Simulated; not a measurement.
Equilibrium volume per atom (Å³/atom) of 20 elemental metals, computed with PBE (plane waves, PAW) and with LDA (plane waves, PAW). The set holds measured phases with no doubt noted on the run or the magnetic state but for the caveats below. Solids without a value at one level (not run, failed, or a magnetic order lost), or held back for tests, aren't counted.

All rows, in order of the shift (worked out from unrounded values):

```
solid                         PBE    LDA  shift (%)
--------------------------  -----  -----  ---------
double-hcp La               37.13  32.21      -13.2
hcp Tl                      31.43  27.29      -13.2
hcp Cd                      22.89  20.06      -12.4
hcp Lu                      29.10  25.99      -10.7
hcp Zn                      15.24  13.62      -10.6
body-centred tetragonal In  27.47  24.60      -10.5
α-phase Ga                  20.29  18.36       -9.5
hcp Y                       32.88  29.93       -9.0
hcp Sc                      24.65  22.53       -8.6
white tin (β-Sn)            28.41  26.17       -7.9
hcp Co                      10.86  10.01       -7.8
hcp Hf                      22.53  20.83       -7.6
hcp Ti                      17.39  16.11       -7.4
hcp Zr                      23.39  21.78       -6.9
hcp Mg                      22.95  21.61       -5.8
hcp Ru                      13.77  13.09       -4.9
hcp Tc                      14.44  13.77       -4.6
hcp Be                       7.91   7.55       -4.6
hcp Re                      14.95  14.33       -4.1
hcp Os                      14.28  13.70       -4.0
```

The shift from PBE to LDA has a median of -7.9 %, and eight in ten lie between -12.5 % and -4.5 %; LDA is the larger in 0 of 20.

The program's runs of these crystals have no spin polarisation, but for hcp Co.

Density-functional runs with spin start from parallel moments for hcp Co.

Spin–orbit coupling is left out, also for the solids with elements from indium on (body-centred tetragonal In, hcp Os, white tin (β-Sn), double-hcp La, hcp Tl, hcp Re, hcp Hf, hcp Lu); its size isn't shown.

Caveats: PBE's cell of hcp Tl is over a tenth larger than the published one, in line with PBE's known tendency to overestimate the volumes of heavy p-block metals. The program's density-functional and Hartree–Fock values are scalar-relativistic unless marked +SOC, with PAW data made under PBE.

The program is an electronic-structure code.
